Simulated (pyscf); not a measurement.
•P(=O)(OH)₂ (the phosphonyl radical, with its spin mainly on P; SMILES [O]P(O)O is its O-centred resonance form) + H₂ (SMILES [H][H]) → HO–P(OH)–OH (SMILES OP(O)O) + H• (SMILES [H]), a hydrogen abstraction (doublet surface; H–H broken, H–O formed). Single points on ωB97X-D3(BJ)/def2-SVP structures (PySCF, gas phase). Energies in kJ/mol from the separated reactants.

Small-basis levels: PySCF, no dispersion term, spherical d functions. Open shells are spin-unrestricted. 

Q: Quick MP2/6-31G* single points give ΔE‡ = 159.9 kJ/mol and ΔE = +65.7 kJ/mol. What does ωB97M-D3(BJ)/def2-TZVP give, and how far is the quick result from it?

A: ωB97M-D3(BJ)/def2-TZVP gives ΔE‡ = 115.8 kJ/mol and ΔE = +75.5 kJ/mol. MP2/6-31G* lies 44.2 kJ/mol over it in the barrier and 9.8 kJ/mol under it in the reaction energy, so on this step it does not hold to within 12.6 kJ/mol. ωB97M-D3(BJ)/def2-TZVP has limits of its own. One saddle was located; it need not be the lowest between these sides. The angle at the transferred H is 171°.
